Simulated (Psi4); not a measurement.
**C3H6F2 (SMILES FCCCF) at MP2/cc-pVDZ**

Aim: the energy change on altering one bond length of C3H6F2 at MP2/cc-pVDZ, from 2 runs. 

The results are computed with Psi4 1.11.

1 further run of the same task is left out (set aside as unsound or not needed).

## (1) The structure to begin with

The species is C3H6F2 (11 atoms), meant as a singlet with charge 0. SMILES: `FCCCF`. Geometry: relaxed at PBE0-D4/def2-TZVP. This is one conformer, not always the lowest.

Bond lengths: F1–C2 1.383 Å, C2–C3 1.509 Å, C3–C4 1.507 Å, C4–F5 1.386 Å, C2–H6 1.096 Å, C2–H7 1.093 Å, C3–H8 1.093 Å, C3–H9 1.095 Å, C4–H10 1.095 Å, C4–H11 1.093 Å. Some angles: F1–C2–C3 109.8°, C2–C3–C4 112.4°, C3–C4–F5 110.3°, F1–C2–H6 107.7°, F1–C2–H7 107.9°, C3–C2–H6 111.1°, C3–C2–H7 111.3°, C2–C3–H8 109.6°, C2–C3–H9 109.3°, C4–C3–H8 109.6°.

## (2) The energy at MP2/cc-pVDZ

The input, job.json:

```json
{
  "schema_name": "qcschema_input",
  "schema_version": 1,
  "molecule": {
    "schema_name": "qcschema_molecule",
    "schema_version": 2,
    "symbols": ["F", "C", "C", "C", "F", "H", "H", "H", "H", "H", "H"],
    "geometry": [-3.712178, 2.70741062, -0.20238967, -1.3517211, 1.89104893, 0.56805167, -0.7086473, -0.56465017, -0.73283579, 1.82831003, -1.58396844, 0.0655735, 3.73334293, 0.07596699, -0.62587729, -1.4069011, 1.65407728, 2.6240737, 0.01511781, 3.36711401, 0.10223418, -0.73359168, -0.29158474, -2.78092096, -2.1506973, -1.97703147, -0.27797871, 1.93923695, -1.82944386, 2.11800504, 2.21740463, -3.39772757, -0.84262888],
    "molecular_charge": 0,
    "molecular_multiplicity": 1,
    "fix_symmetry": "c1"
  },
  "driver": "energy",
  "model": {
    "method": "mp2",
    "basis": "cc-pVDZ"
  },
  "keywords": {
    "puream": true,
    "e_convergence": 1e-09,
    "d_convergence": 1e-08,
    "scf_type": "pk",
    "num_frozen_docc": 5,
    "mp2_type": "conv"
  }
}
```

Command:

```
$ psi4 --qcschema job.json -n 1 --memory 1600MB
```

stdout:

```text
[...]
  Running in c1 symmetry.
[...]
  Nuclear repulsion =  184.503528997433932
[...]
  Multiplicity = 1
[...]
  Nalpha       = 21
  Nbeta        = 21
[...]
    Number of basis functions: 100
[...]
   @RHF iter   1:  -315.89773939493557   -6.70384e-01   3.80495e-03 ADIIS/DIIS
[...]
   @RHF iter  11:  -315.98128256890038   -4.32010e-12   8.61633e-09 DIIS
[...]
    Orbital Energies [Eh]
    ---------------------
    Doubly Occupied:
       1A    -26.281309     2A    -26.273654     3A    -11.322773
       4A    -11.313773     5A    -11.245410     6A     -1.593638
       7A     -1.586244     8A     -1.084402     9A     -0.944867
      10A     -0.841753    11A     -0.719154    12A     -0.714249
      13A     -0.695829    14A     -0.684910    15A     -0.652822
      16A     -0.637559    17A     -0.582150    18A     -0.545953
      19A     -0.514571    20A     -0.498253    21A     -0.490013
[...]
  @RHF Final Energy:  -315.98128256890038
   => Energetics <=
    Nuclear Repulsion Energy =            184.5035289974339321
    One-Electron Energy =                -802.5230510420028622
    Two-Electron Energy =                 302.0382394756685471
    Total Energy =                       -315.9812825689003830
[...]
 Multipole Moments:
 ------------------------------------------------------------------------------------
     Multipole            Electronic (a.u.)      Nuclear  (a.u.)        Total (a.u.)
 ------------------------------------------------------------------------------------
 L = 1.  Multiply by 2.5417464519 to convert [e a0] to [Debye]
 Dipole X            :          0.1183995           -0.0079578            0.1104417
 Dipole Y            :          3.0112371           -3.7858827           -0.7746456
 Dipole Z            :         -0.9093146            1.2759935            0.3666789
 Magnitude           :                                                    0.8641334
[...]
	SCS-MP2 Total Energy (a.u.)        :  -316.76029900729583
	SOS-MP2 Total Energy (a.u.)        :  -316.75399871014395
	SCSN-MP2 Total Energy (a.u.)       :  -316.32838977061385
[...]
	SOS-PI-MP2 Total Energy (a.u.)     :  -316.81343841331648
[...]
	MP2 Total Energy (a.u.)            :  -316.77289960159976
[...]
```

The result, in JSON:

```text
{
 "driver": "energy",
 "model": {
  "method": "mp2",
  "basis": "cc-pVDZ"
 },
 "success": true,
 "return_result": -316.77289960159976,
 "properties": {
  "calcinfo_nbasis": 100,
  "calcinfo_nmo": 100,
  "calcinfo_nalpha": 21,
  "calcinfo_nbeta": 21,
  "calcinfo_natom": 11,
  "nuclear_repulsion_energy": 184.50352899743393,
  "return_energy": -316.77289960159976,
  "scf_one_electron_energy": -802.5230510420029,
  "scf_two_electron_energy": 302.03823947566855,
  "scf_dipole_moment": [0.11044165644646164, -0.7746456385734435, 0.36667886966857],
  "scf_total_energy": -315.9812825689004,
  "scf_iterations": 11,
  "mp2_same_spin_correlation_energy": -0.1972200009735553,
  "mp2_opposite_spin_correlation_energy": -0.5943970317258003,
  "mp2_singles_energy": 0.0,
  "mp2_doubles_energy": -0.7916170326993555,
  "mp2_correlation_energy": -0.7916170326993779,
  "mp2_total_energy": -316.77289960159976
 }
}
```

Run time: 6.9 s. Hardware: 1 thread of Intel Xeon 6975P-C (Granite Rapids), shared host; peak memory 0.61 GiB.

## (3) The distorted shape at the same level

The input, c3h6f2.py:

```python
import psi4

psi4.set_memory('1600 MB')
psi4.set_num_threads(1)
psi4.set_output_file('run.log', False)

m = psi4.geometry("""
0 1
F     -2.015456     1.627666    -0.003818
C     -0.766356     1.195666     0.403882
C     -0.375000    -0.298800    -0.387800
C      0.967500    -0.838200     0.034700
F      1.975600     0.040200    -0.331200
H     -0.795556     1.070266     1.491882
H     -0.043056     1.976766     0.157382
H     -0.388200    -0.154300    -1.471600
H     -1.138100    -1.046200    -0.147100
H      1.026200    -0.968100     1.120800
H      1.173400    -1.798000    -0.445900
units angstrom
symmetry c1
no_reorient
no_com
""")

options = {'basis': 'cc-pVDZ', 'puream': True, 'e_convergence': 1e-09, 'd_convergence': 1e-08, 'scf_type': 'pk', 'num_frozen_docc': 5, 'mp2_type': 'conv'}
psi4.set_options(options)

e, wfn = psi4.energy("mp2", molecule=m, return_wfn=True)
print(f'mp2 energy: {e:.10f} Eh')
```

Command:

```
$ python c3h6f2.py
```

run.log:

```text
[...]
  Running in c1 symmetry.
[...]
  Nuclear repulsion =  178.981983696143857
[...]
  Multiplicity = 1
[...]
  Nalpha       = 21
  Nbeta        = 21
[...]
    Number of basis functions: 100
[...]
   @RHF iter   1:  -315.88196349070813   -9.92858e-01   3.71881e-03 DIIS/ADIIS
[...]
   @RHF iter  11:  -315.96072699865272   -4.32010e-12   9.01494e-09 DIIS
[...]
    Orbital Energies [Eh]
    ---------------------
    Doubly Occupied:
       1A    -26.278495     2A    -26.277178     3A    -11.330853
       4A    -11.321796     5A    -11.261062     6A     -1.590721
       7A     -1.587026     8A     -1.054154     9A     -0.934267
      10A     -0.845311    11A     -0.709699    12A     -0.706283
      13A     -0.689957    14A     -0.683391    15A     -0.651281
      16A     -0.639834    17A     -0.575687    18A     -0.539909
      19A     -0.516344    20A     -0.509039    21A     -0.455669
[...]
  @RHF Final Energy:  -315.96072699865272
   => Energetics <=
    Nuclear Repulsion Energy =            178.9819836961438568
    One-Electron Energy =                -791.5695061359940610
    Two-Electron Energy =                 296.6267954411974870
    Total Energy =                       -315.9607269986527172
[...]
 Multipole Moments:
 ------------------------------------------------------------------------------------
     Multipole            Electronic (a.u.)      Nuclear  (a.u.)        Total (a.u.)
 ------------------------------------------------------------------------------------
 L = 1.  Multiply by 2.5417464519 to convert [e a0] to [Debye]
 Dipole X            :          3.0583724           -2.9614881            0.0968843
 Dipole Y            :        -28.0496679           27.2937339           -0.7559339
 Dipole Z            :          4.1672593           -3.7889122            0.3783471
 Magnitude           :                                                    0.8508638
[...]
	SCS-MP2 Total Energy (a.u.)        :  -316.74298920217177
	SOS-MP2 Total Energy (a.u.)        :  -316.73717738018058
	SCSN-MP2 Total Energy (a.u.)       :  -316.30677172757134
[...]
	SOS-PI-MP2 Total Energy (a.u.)     :  -316.79690433260583
[...]
	MP2 Total Energy (a.u.)            :  -316.75461284615415
[...]
```

Standard output:

```text
mp2 energy: -316.7546128462 Eh
```

It took 6.9 s on 1 thread of Intel Xeon 6975P-C (Granite Rapids), shared host; peak memory 0.6 GiB.

## (4) Outcome

At MP2/cc-pVDZ, 5 core orbitals frozen:

| quantity | value |
| --- | --- |
| first shape: total energy | -316.77290 Eh |
| first shape: HOMO energy (Hartree–Fock orbitals) | -13.33 eV |
| first shape: LUMO energy (Hartree–Fock orbitals) | 4.78 eV |
| first shape: HOMO–LUMO gap (Hartree–Fock orbitals) | 18.12 eV |
| first shape: correlation energy (5 core orbitals frozen) | -791.6 mEh |
| distorted shape: total energy | -316.75461 Eh |
| distorted shape: HOMO energy (Hartree–Fock orbitals) | -12.40 eV |
| distorted shape: LUMO energy (Hartree–Fock orbitals) | 4.77 eV |
| distorted shape: HOMO–LUMO gap (Hartree–Fock orbitals) | 17.17 eV |
| distorted shape: correlation energy (5 core orbitals frozen) | -793.9 mEh |
| energy change with the C2–C3 bond stretched from 1.509 to 1.736 Å | 0.498 eV |

With the C2–C3 bond stretched from 1.509 to 1.736 Å the energy rises by 0.50 eV (11.5 kcal/mol). The first shape isn't relaxed at this level, so the change isn't measured from a minimum.
